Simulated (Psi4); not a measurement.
**USCAN/def2-SVP (ints tolerance 1e-06, sweep point 3) run of C2HF2 (SMILES [CH]=C(F)F)**

What is the vertical electron affinity of C2HF2 at USCAN/def2-SVP (ints tolerance 1e-06, sweep point 3)? 

Program for the calculation: Psi4 1.11.

4 further runs of the same task are left out: 4 set aside as unsound or not needed.

## 1. Starting point

C2HF2: 5 atoms, total charge 0, spin state doublet. SMILES: `[CH]=C(F)F`. The coordinates come from a PBE0-D4/def2-TZVP relaxation.

Bond lengths: C1–C2 1.301 Å, C2–F3 1.313 Å, C2–F4 1.320 Å, C1–H5 1.072 Å. Angles: C1–C2–F3 125.0°, C1–C2–F4 125.4°, F3–C2–F4 109.6°, C2–C1–H5 140.6°.

## 2. The energy at USCAN/def2-SVP (ints tolerance 1e-06, sweep point 3)

Contents of c2hf2.dat:

```
memory 1.6 GB

molecule geom {
  0 2
  C     -0.028200     0.912700    -0.014900
  C      0.163600    -0.366100     0.124600
  F      1.043800    -0.911700     0.932500
  F     -0.492600    -1.313200    -0.520300
  H     -0.636600     1.604500    -0.563400
  symmetry c1
}

set globals {
  basis                def2-SVP
  reference            uks
  puream               true
  scf_type             direct
  dft_radial_points    99
  dft_spherical_points 590
  ints_tolerance       1e-06
  maxiter              150
}

energy("scan")
print_variables()
```

Started as:

```bash
psi4 c2hf2.dat c2hf2.out -n 1
```

c2hf2.out:

```text
[...]
  Running in c1 symmetry.
[...]
  Nuclear repulsion =  109.976039922827638
[...]
  Multiplicity = 2
[...]
  Nalpha       = 16
  Nbeta        = 15
[...]
    Number of basis functions: 61
[...]
   @DF-UKS iter   1:  -275.94242197379037   -1.44637e-01   8.03521e-03 DIIS/ADIIS
[...]
   @UKS iter  13:  -276.07521322482489   -1.50273e-08   4.75908e-07 DIIS
[...]
   @S^2 Observed:                7.637212581E-01
[...]
    Orbital Energies [Eh]
    ---------------------
    Alpha Occupied:
       1A    -24.541399     2A    -24.539956     3A    -10.228153
       4A    -10.089490     5A     -1.244948     6A     -1.182278
       7A     -0.757999     8A     -0.603840     9A     -0.550761
      10A     -0.504251    11A     -0.490603    12A     -0.416391
      13A     -0.410451    14A     -0.393913    15A     -0.271566
      16A     -0.258204
    Alpha Virtual:
      17A     -0.005720    18A      0.086244    19A      0.125816
      20A      0.208249    21A      0.277005    22A      0.395272
      23A      0.432703    24A      0.452306    25A      0.490307
[...]
  @UKS Final Energy:  -276.07521322482489
   => Energetics <=
    Nuclear Repulsion Energy =            109.9760399228276384
    One-Electron Energy =                -598.8047788601545562
    Two-Electron Energy =                 244.7476622256442056
    DFT Exchange-Correlation Energy =     -31.9941365131421591
    Empirical Dispersion Energy =           0.0000000000000000
    VV10 Nonlocal Energy =                  0.0000000000000000
    Total Energy =                       -276.0752132248248927
[...]
 Multipole Moments:
 ------------------------------------------------------------------------------------
     Multipole            Electronic (a.u.)      Nuclear  (a.u.)        Total (a.u.)
 ------------------------------------------------------------------------------------
 L = 1.  Multiply by 2.5417464519 to convert [e a0] to [Debye]
 Dipole X            :          0.7357045           -0.9441848           -0.2084803
 Dipole Y            :         -2.7692100            3.0893831            0.3201731
 Dipole Z            :          0.6024091           -0.7877571           -0.1853480
 Magnitude           :                                                    0.4246513
[...]
```

Run time: 51 s. Hardware: 1 thread of Intel Xeon at 2.50GHz (Skylake/Cascade Lake), shared host; peak memory 1.3 GiB.

## 3. The singlet anion, same level

Contents of input.dat:

```
memory 1.6 GB

molecule system {
  -1 1
  C     -0.028200     0.912700    -0.014900
  C      0.163600    -0.366100     0.124600
  F      1.043800    -0.911700     0.932500
  F     -0.492600    -1.313200    -0.520300
  H     -0.636600     1.604500    -0.563400
  symmetry c1
}

set {
  reference            rks
  puream               true
  scf_type             direct
  dft_radial_points    99
  dft_spherical_points 590
  ints_tolerance       1e-06
  maxiter              60
}

energy('scan/def2-SVP')
```

Started as:

```bash
psi4 -i input.dat -o output.dat -n 1
```

output.dat:

```text
[...]
  Running in c1 symmetry.
[...]
  Nuclear repulsion =  109.976039922827638
[...]
  Multiplicity = 1
[...]
  Nalpha       = 16
  Nbeta        = 16
[...]
    Number of basis functions: 61
[...]
   @DF-RKS iter   1:  -275.71453725963715    8.32481e-02   1.35092e-02 ADIIS/DIIS
[...]
   @RKS iter  12:  -276.08763654157065   -1.11486e-08   4.50349e-07 DIIS
[...]
    Orbital Energies [Eh]
    ---------------------
    Doubly Occupied:
       1A    -24.273405     2A    -24.267110     3A     -9.916968
       4A     -9.724233     5A     -0.977211     6A     -0.915484
       7A     -0.427695     8A     -0.327541     9A     -0.282839
      10A     -0.228658    11A     -0.201453    12A     -0.155218
      13A     -0.137214    14A     -0.129797    15A      0.054203
      16A      0.117842
[...]
  @RKS Final Energy:  -276.08763654157065
   => Energetics <=
    Nuclear Repulsion Energy =            109.9760399228276384
    One-Electron Energy =                -607.6278777084849025
    Two-Electron Energy =                 253.8862350779992312
    DFT Exchange-Correlation Energy =     -32.3220338339125703
    Empirical Dispersion Energy =           0.0000000000000000
    VV10 Nonlocal Energy =                  0.0000000000000000
    Total Energy =                       -276.0876365415706459
[...]
 Multipole Moments:
 ------------------------------------------------------------------------------------
     Multipole            Electronic (a.u.)      Nuclear  (a.u.)        Total (a.u.)
 ------------------------------------------------------------------------------------
 L = 1.  Multiply by 2.5417464519 to convert [e a0] to [Debye]
 Dipole X            :          0.8768398           -0.9441848           -0.0673450
 Dipole Y            :         -4.8277291            3.0893831           -1.7383461
 Dipole Z            :          0.6698901           -0.7877571           -0.1178670
 Magnitude           :                                                    1.7436384
[...]
```

It took 31 s on 1 thread of Intel Xeon at 2.50GHz (Skylake/Cascade Lake), shared host; peak memory 1.3 GiB.

## 4. Summary of results

At USCAN/def2-SVP (ints tolerance 1e-06, sweep point 3):

| quantity | value |
| --- | --- |
| doublet C2HF2: total energy | -276.07521 Eh |
| doublet C2HF2: dipole moment | 1.08 D |
| doublet C2HF2: HOMO energy (highest over α and β) | -6.66 eV |
| doublet C2HF2: LUMO energy (lowest over α and β) | -3.57 eV |
| doublet C2HF2: ⟨S²⟩ | 0.764 |
| singlet anion: total energy | -276.08764 Eh |
| singlet anion: HOMO energy | 3.21 eV |
| singlet anion: LUMO energy | 8.00 eV |
| singlet anion: HOMO–LUMO gap (to an unbound level, set by the basis) | 4.80 eV |
| vertical electron affinity (to the singlet anion) | 0.338 eV |

What this shows: At fixed nuclei the extra electron is bound by 0.34 eV (7.8 kcal/mol). The basis has no diffuse functions, so the error can be as large as this value. The HOMO (singlet anion) lies at positive energy, 3.21 eV, as semi-local functionals often give for anions; only total energies tell whether the electron is bound.
